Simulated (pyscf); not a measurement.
One addition across a multiple bond or ene-type step on the singlet surface with elements of a group swapped. ωB97M-D3(BJ)/def2-TZVP, kcal/mol, from the separated reactants. PySCF, gas phase, ωB97X-D3(BJ)/def2-SVP geometries.

```csv
step,barrier,reaction energy,imaginary mode (i cm⁻¹)
HO–Sn(OH)(OH)–OH + H₂C=C(CH₃)–CH₃ -> H₃C–C(CH₃)(CH₃)–O–Sn(OH)(OH)–OH,[?],[?],1596
HO–Ge(OH)(OH)–OH + H₂C=C(CH₃)–CH₃ → H₃C–C(CH₃)(CH₃)–O–Ge(OH)(OH)–OH,40.8,-16.9,1467
```

Task: Fill in the missing entries.

Result: 
- HO–Sn(OH)(OH)–OH + H₂C=C(CH₃)–CH₃ -> H₃C–C(CH₃)(CH₃)–O–Sn(OH)(OH)–OH, barrier: 41.8
- HO–Sn(OH)(OH)–OH + H₂C=C(CH₃)–CH₃ -> H₃C–C(CH₃)(CH₃)–O–Sn(OH)(OH)–OH, reaction energy: -17.3

Row 1: On the reactant side the descent ends in a bound adduct (not fully relaxed), 8.7 kcal/mol under the separated species and 49.6 kcal/mol under the saddle at ωB97X-D3(BJ)/def2-TZVP. Row 2: On the reactant side the descent ends in a complex, 6.9 kcal/mol under the separated species and 47.2 kcal/mol under the saddle at ωB97X-D3(BJ)/def2-TZVP. Each row is the saddle that its search found. Elements up to Kr have no core potential and no relativistic terms here. Elements past Kr carry the def2 core potentials, without spin-orbit coupling.
